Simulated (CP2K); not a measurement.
**CHCl3 (chloroform) at Pade/SZV-MOLOPT-SR-GTH (core potential)**

What is the vertical singlet–triplet gap of CHCl3 (chloroform) at Pade/SZV-MOLOPT-SR-GTH (core potential)? 

The results are computed with CP2K 2026.2.

**1. The structure to begin with**

The species is CHCl3 (5 atoms), meant as a singlet with charge 0. SMILES: `ClC(Cl)Cl`. The coordinates come from a PBE0-D4/def2-TZVP relaxation.

Bond lengths: Cl1–C2 1.759 Å, C2–Cl3 1.759 Å, C2–Cl4 1.759 Å, C2–H5 1.085 Å. Angles: Cl1–C2–Cl3 111.2°, Cl1–C2–Cl4 111.2°, Cl3–C2–Cl4 111.1°, Cl1–C2–H5 107.7°, Cl3–C2–H5 107.7°, Cl4–C2–H5 107.7°.

**2. A single-point energy at Pade/SZV-MOLOPT-SR-GTH (core potential)**

File gas.inp:

```
&GLOBAL
  PROJECT gas
  RUN_TYPE ENERGY
  PRINT_LEVEL MEDIUM
&END GLOBAL

&FORCE_EVAL
  METHOD QUICKSTEP
  &DFT
    BASIS_SET_FILE_NAME BASIS_MOLOPT
    POTENTIAL_FILE_NAME GTH_POTENTIALS
    &QS
      METHOD GPW
      EPS_DEFAULT 1.0E-10
    &END QS
    &MGRID
      CUTOFF 400
      REL_CUTOFF 50
      NGRIDS 4
    &END MGRID
    &POISSON
      PERIODIC NONE
      POISSON_SOLVER MULTIPOLE
    &END POISSON
    &SCF
      SCF_GUESS ATOMIC
      EPS_SCF 1.0E-06
      MAX_SCF 80
      ADDED_MOS 3
      &DIAGONALIZATION
        ALGORITHM STANDARD
      &END DIAGONALIZATION
      &MIXING
        METHOD PULAY_MIXING
        ALPHA 0.3
        NBUFFER 4
      &END MIXING
    &END SCF
    &XC
      &XC_FUNCTIONAL PADE
      &END XC_FUNCTIONAL
    &END XC
    &PRINT
      &MOMENTS
        PERIODIC F
        REFERENCE COM
        MAX_MOMENT 1
      &END MOMENTS
      &MO ON
        ENERGIES T
        OCCUPATION_NUMBERS T
        NDIGITS 6
        &EACH
          QS_SCF 0
        &END EACH
        ADD_LAST NUMERIC
      &END MO
      &HIRSHFELD OFF
      &END HIRSHFELD
    &END PRINT
  &END DFT
  &SUBSYS
    &CELL
      ABC 9.4 9.2 9.8
      PERIODIC NONE
    &END CELL
    &COORD
      Cl    -0.671480     0.393200     1.545220
      C      0.050100     0.086910    -0.029470
      Cl     1.233860    -1.211460     0.056410
      Cl    -1.182490    -0.256800    -1.236530
      H      0.570000     0.988150    -0.335650
    &END COORD
    &TOPOLOGY
      &CENTER_COORDINATES
      &END CENTER_COORDINATES
    &END TOPOLOGY
    &KIND Cl
      BASIS_SET SZV-MOLOPT-SR-GTH-q7
      POTENTIAL GTH-PADE-q7
    &END KIND
    &KIND C
      BASIS_SET SZV-MOLOPT-SR-GTH-q4
      POTENTIAL GTH-PADE-q4
    &END KIND
    &KIND H
      BASIS_SET SZV-MOLOPT-SR-GTH-q1
      POTENTIAL GTH-PADE-q1
    &END KIND
  &END SUBSYS
&END FORCE_EVAL
```

Launch:

```sh
$ OMP_NUM_THREADS=1 cp2k.psmp -i gas.inp -o gas.out
```

Log:

```text
CP2K| version string:                                       CP2K version 2026.2
[...]
 GLOBAL| Method name                                                        CP2K
[...]
 GLOBAL| Run type                                                         ENERGY
[...]
 DFT| Spin restricted Kohn-Sham (RKS) calculation                            RKS
 DFT| Multiplicity                                                             1
[...]
 DFT| Charge                                                                   0
[...]
 FUNCTIONAL| PADE:
 QS| Method:                                                                 GPW
[...]
 QS| Density cutoff [a.u.]:                                                200.0
[...]
 QS| Relative density cutoff [a.u.]:                                        25.0
[...]
                             - Atoms:                                          5
[...]
                             - Spherical basis functions:                     17
[...]
 Number of electrons:                                                         26
[...]
     1 NoMix/Diag. 0.30E+00    0.3     1.39486040       -50.9898854150 -5.10E+01
[...]
    13 Pulay/Diag. 0.30E+00    0.4     0.00000043       -51.0704527499  1.81E-06
  *** SCF run converged in    13 steps ***
[...]
  Overlap energy of the core charge distribution:               0.00000068989117
  Self energy of the core charge distribution:               -115.49077584832327
  Core Hamiltonian energy:                                     28.32974332901680
  Hartree energy:                                              46.78990934207550
  Exchange-correlation energy:                                -10.69933026256073
  Total energy:                                               -51.07045274990053
[...]
                     Mulliken Population Analysis
 #  Atom  Element  Kind  Atomic population                           Net charge
       1     Cl       1          7.038547                             -0.038547
       2     C        2          4.089203                             -0.089203
       3     Cl       1          7.038942                             -0.038942
       4     Cl       1          7.039036                             -0.039036
       5     H        3          0.794272                              0.205728
 # Total charge                             26.000000                  0.000000
[...]
  Dipole moment [Debye]
    X=  0.7190966E+00 Y=  0.1249061E+01 Z= -0.4202078E+00  Total=      1.5012750
 ENERGY| Total FORCE_EVAL ( QS ) energy [hartree]            -51.070452749900525
[...]
```

Wall time 6.3 s (1 thread of Arm Neoverse V1, shared host); peak memory 0.94 GiB.

**3. The triplet, same level**

File run.inp:

```
&FORCE_EVAL
  METHOD Quickstep
  &DFT
    BASIS_SET_FILE_NAME BASIS_MOLOPT
    POTENTIAL_FILE_NAME GTH_POTENTIALS
    CHARGE 0
    MULTIPLICITY 3
    UNRESTRICTED_KOHN_SHAM T
    &QS
      METHOD GPW
      EPS_DEFAULT 1.0E-10
    &END QS
    &MGRID
      CUTOFF 400
      REL_CUTOFF 50
      NGRIDS 4
    &END MGRID
    &POISSON
      PERIODIC NONE
      POISSON_SOLVER MULTIPOLE
    &END POISSON
    &SCF
      SCF_GUESS ATOMIC
      EPS_SCF 1.0E-06
      MAX_SCF 40
      &OT ON
        MINIMIZER DIIS
        PRECONDITIONER FULL_ALL
      &END OT
      &OUTER_SCF
        EPS_SCF 1.0E-06
        MAX_SCF 10
      &END OUTER_SCF
    &END SCF
    &XC
      &XC_FUNCTIONAL PADE
      &END XC_FUNCTIONAL
    &END XC
    &PRINT
      &MOMENTS
        PERIODIC F
        REFERENCE COM
        MAX_MOMENT 1
      &END MOMENTS
      &MO_CUBES
        NLUMO 5
        NHOMO -1
        WRITE_CUBE F
      &END MO_CUBES
      &HIRSHFELD OFF
      &END HIRSHFELD
    &END PRINT
  &END DFT
  &SUBSYS
    &CELL
      ABC [angstrom] 9.4 9.2 9.8
      PERIODIC NONE
    &END CELL
    &COORD
      Cl    -0.671480     0.393200     1.545220
      C      0.050100     0.086910    -0.029470
      Cl     1.233860    -1.211460     0.056410
      Cl    -1.182490    -0.256800    -1.236530
      H      0.570000     0.988150    -0.335650
    &END COORD
    &TOPOLOGY
      &CENTER_COORDINATES
      &END CENTER_COORDINATES
    &END TOPOLOGY
    &KIND Cl
      BASIS_SET SZV-MOLOPT-SR-GTH-q7
      POTENTIAL GTH-PADE-q7
    &END KIND
    &KIND C
      BASIS_SET SZV-MOLOPT-SR-GTH-q4
      POTENTIAL GTH-PADE-q4
    &END KIND
    &KIND H
      BASIS_SET SZV-MOLOPT-SR-GTH-q1
      POTENTIAL GTH-PADE-q1
    &END KIND
  &END SUBSYS
&END FORCE_EVAL

&GLOBAL
  PROJECT_NAME run
  RUN_TYPE ENERGY
  PRINT_LEVEL MEDIUM
&END GLOBAL
```

Launch:

```sh
$ OMP_NUM_THREADS=1 cp2k.psmp run.inp > run.out
```

Log:

```text
CP2K| version string:                                       CP2K version 2026.2
[...]
 GLOBAL| Method name                                                        CP2K
[...]
 GLOBAL| Run type                                                         ENERGY
[...]
 DFT| Spin unrestricted (spin-polarized) Kohn-Sham calculation               UKS
 DFT| Multiplicity                                                             3
[...]
 DFT| Charge                                                                   0
[...]
 FUNCTIONAL| PADE:
 QS| Method:                                                                 GPW
[...]
 QS| Density cutoff [a.u.]:                                                200.0
[...]
 QS| Relative density cutoff [a.u.]:                                        25.0
[...]
                             - Atoms:                                          5
[...]
                             - Spherical basis functions:                     17
[...]
 Number of electrons:                                                         14
[...]
     1 OT DIIS     0.15E+00    0.5     0.12805803       -50.0067040107 -5.00E+01
[...]
     4 OT DIIS     0.15E+00    0.7     0.00000090       -50.7941212306 -1.77E-10
  *** SCF run converged in     4 steps ***
[...]
  Overlap energy of the core charge distribution:               0.00000068989117
  Self energy of the core charge distribution:               -115.49077584832327
  Core Hamiltonian energy:                                     28.87802088359301
  Hartree energy:                                              46.56477866020271
  Exchange-correlation energy:                                -10.74614561594270
  Total energy:                                               -50.79412123057908
[...]
                     Mulliken Population Analysis
 #  Atom  Element  Kind  Atomic population (alpha,beta) Net charge  Spin moment
       1     Cl       1         3.731479     3.268459     0.000062     0.463021
       2     C        2         2.394268     1.767394    -0.161662     0.626873
       3     Cl       1         3.732171     3.268293    -0.000465     0.463878
       4     Cl       1         3.731894     3.268459    -0.000353     0.463435
       5     H        3         0.410187     0.427395     0.162418    -0.017207
 # Total charge and spin       14.000000    12.000000    -0.000000     2.000000
[...]
  Dipole moment [Debye]
    X=  0.7623027E+00 Y=  0.1328064E+01 Z= -0.4463168E+00  Total=      1.5950105
[...]
 HOMO - LUMO gap [eV] :    0.194207
 ENERGY| Total FORCE_EVAL ( QS ) energy [hartree]            -50.794121230579080
[...]
```

Wall time 90 s (1 thread of Arm Neoverse V1, shared host); peak memory 0.74 GiB.

**4. Outcome**

Level: Pade/SZV-MOLOPT-SR-GTH (core potential).

| quantity | value |
| --- | --- |
| singlet: total energy | -51.07045 Eh |
| singlet: dipole moment | 1.50 D |
| singlet: HOMO energy | -6.94 eV |
| singlet: LUMO energy | 0.15 eV |
| singlet: HOMO–LUMO gap | 7.10 eV |
| triplet: total energy | -50.79412 Eh |
| triplet: dipole moment | 1.60 D |
| triplet: ⟨S²⟩ | 2.001 |
| vertical energy of the triplet above the singlet | 7.519 eV |

At this shape the triplet lies 7.52 eV (173 kcal/mol) above the singlet. In a minimal basis such a difference can be off by several eV, whatever the method. Mulliken charges (singlet) run from -0.09 on C2 to +0.21 on H5; they depend strongly on the basis. Mulliken charges (triplet) run from -0.16 on C2 to +0.16 on H5; they depend strongly on the basis.
